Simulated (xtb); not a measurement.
HS, charge +1, triplet, at a GFN2-xTB geometry of the parent state (a state made from the parent by changing its charge; the spin is typed, not shown lowest); GFN0-xTB (xtb).

Here is a job for xtb.
```
$ xtb mol.xyz --gfn 0 --chrg 1 --uhf 2 --json

# file mol.xyz
2

S     -0.00000000    -0.00000000    -0.07826331
H      0.00000000     0.00000000     1.25221295
```

Question: Write the output that xtb gives for this input, abridged.

Answer: 
```
   ID    Z sym.   atoms
    1   16 S      1
    2    1 H      2

           -------------------------------------------------
          |                Calculation Setup                |
           -------------------------------------------------

           -------------------------------------------------
          |                 G F N 0 - x T B                 |
           -------------------------------------------------

          ...................................................
          :                      SETUP                      :
          :.................................................:
          :  # basis functions                  12          :
          :  # atomic orbitals                  11          :
          :  # shells                            5          :
          :  # electrons                         6          :
          :  electronic temp.          300.0000000     K    :
          :  accuracy                    1.0000000          :
          :  -> integral cutoff          0.2500000E+02      :
          :  -> integral neglect         0.1000000E-07      :
          ...................................................

         :::::::::::::::::::::::::::::::::::::::::::::::::::::
         ::                     SUMMARY                     ::
         :::::::::::::::::::::::::::::::::::::::::::::::::::::
         :: total energy              -1.803886148823 Eh    ::
         :: gradient norm              0.043670316494 Eh/a0 ::
         :: HOMO-LUMO gap              6.071410207052 eV    ::
         ::.................................................::
         :: H0 energy                 -3.326066121831 Eh    ::
         :: repulsion energy           0.010742724383 Eh    ::
         :: electrostat energy         1.511478405367 Eh    ::
         :: -> Gsolv                   0.000000000000 Eh    ::
         ::    -> Gsasa                0.000000000000 Eh    ::
         ::    -> Gshift               0.000000000000 Eh    ::
         :: dispersion energy         -0.000041156741 Eh    ::
         :: short-range corr.          0.000000000000 Eh    ::
         :: add. restraining           0.000000000000 Eh    ::
         :: total charge               1.000000000000 e     ::
         :::::::::::::::::::::::::::::::::::::::::::::::::::::

           -------------------------------------------------
          |                Property Printout                |
           -------------------------------------------------

    * Orbital Energies and Occupations

         #    Occupation            Energy/Eh            Energy/eV
      -------------------------------------------------------------
         1        2.0000           -0.7361547             -20.0318
         2        2.0000           -0.5183467             -14.1049
         3        1.0000           -0.4085317             -11.1167
         4        1.0000           -0.4085317             -11.1167 (HOMO)
         5                         -0.1854114              -5.0453 (LUMO)
         6                         -0.0902489              -2.4558
         7                         -0.0422720              -1.1503
         8                         -0.0422720              -1.1503
         9                         -0.0422720              -1.1503
        10                         -0.0422720              -1.1503
        11                          0.7410363              20.1646
      -------------------------------------------------------------
                  HL-Gap            0.2231202 Eh            6.0714 eV
             Fermi-level            0.0000000 Eh            0.0000 eV

     #   Z          covCN         q      C6AA      α(0)
     1  16 S        0.923     0.603   117.033    18.301
     2   1 H        0.923     0.397     0.481     1.084

 Mol. C6AA /au·bohr⁶  :        132.487715
 Mol. C8AA /au·bohr⁸  :       6103.802607
 Mol. α(0) /au        :         19.385525

Wiberg/Mayer (AO) data.
largest (>0.10) Wiberg bond orders for each atom

 ---------------------------------------------------------------------------
     #   Z sym  total        # sym  WBO       # sym  WBO       # sym  WBO
 ---------------------------------------------------------------------------
     1  16 S    0.981 --     2 H    0.981
     2   1 H    0.981 --     1 S    0.981
 ---------------------------------------------------------------------------

Topologies differ in total number of bonds
Writing topology from bond orders to xtbtopo.mol

 dipole moment from electron density (au)
     X       Y       Z
   0.0000   0.0000   0.2668  total (Debye):    0.678

           -------------------------------------------------
          | TOTAL ENERGY               -1.803886148823 Eh   |
          | GRADIENT NORM               0.043670316494 Eh/α |
          | HOMO-LUMO GAP               6.071410207052 eV   |
           -------------------------------------------------

normal termination of xtb
```
